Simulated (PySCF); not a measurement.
The vertical singlet excitations below were computed for one of the candidates. Method used: TDDFT CAM-B3LYP/def2-SVPD, vertical, gas phase, core orbitals frozen in the response in PySCF. Geometries: PBE0-D3(BJ)/def2-SVP, one conformer each.

```tsv
state	E (eV)	f
S1	6.18	0.011
S2	6.57	0.120
S3	6.78	0.023
S4	7.03	0.0024
S5	7.53	0.011
S6	7.78	0.0024
S7	7.89	0.076
S8	8.16	0.0004
S9	8.24	0.0058
S10	8.54	0.010
```

Orbital energies (eV): HOMO-3 -11.22, HOMO-2 -10.72, HOMO-1 -10.09, HOMO -7.76, LUMO 1.34, LUMO+1 1.94, LUMO+2 2.10.

Question: Which candidate is it? All have the formula C4H6O.
A. `C=C[C@@H]1CO1`
B. `CC(C)=C=O`
C. `COC1=CC1`

Answer: C. Its S1 lies at 6.18 eV; the nearest of the others has S1 at 6.92 eV. S1 is HOMO→LUMO (73%), HOMO→LUMO+1 (21%). Löwdin shares by element: HOMO carbon 68% or more, oxygen 16% (atoms not listed hold the other 16%); LUMO carbon 45% or more, hydrogen 21% or more (atoms not listed hold the other 34%). At the same level the other candidates give, for their lowest levels:
- `CC(C)=C=O`: 3.39 eV (f 0.000); 5.55 eV (f 0.000); 6.77 eV (f 0.012); 7.06 eV (f 0.000); 7.43 eV (f 0.206); T1 3.02 eV; HOMO -7.60, LUMO 0.43 eV
- `C=C[C@@H]1CO1`: 6.92 eV (f 0.296); 7.19 eV (f 0.207); 7.44 eV (f 0.074); 7.72 eV (f 0.011); 7.95 eV (f 0.005); T1 4.21 eV; HOMO -8.83, LUMO 0.89 eV

Shape of the structure used: `[CH3:1][O:2][C:3]1=[CH:4][CH2:5]1`: C1–O2–C3–C4 0°.
Triplets come from the Tamm–Dancoff approximation.

Time and hardware: 3 timed runs behind this (TDDFT CAM-B3LYP/def2-SVPD; inputs of 11 atoms) took 23 to 44 s of wall time each, on one thread (processor not recorded).
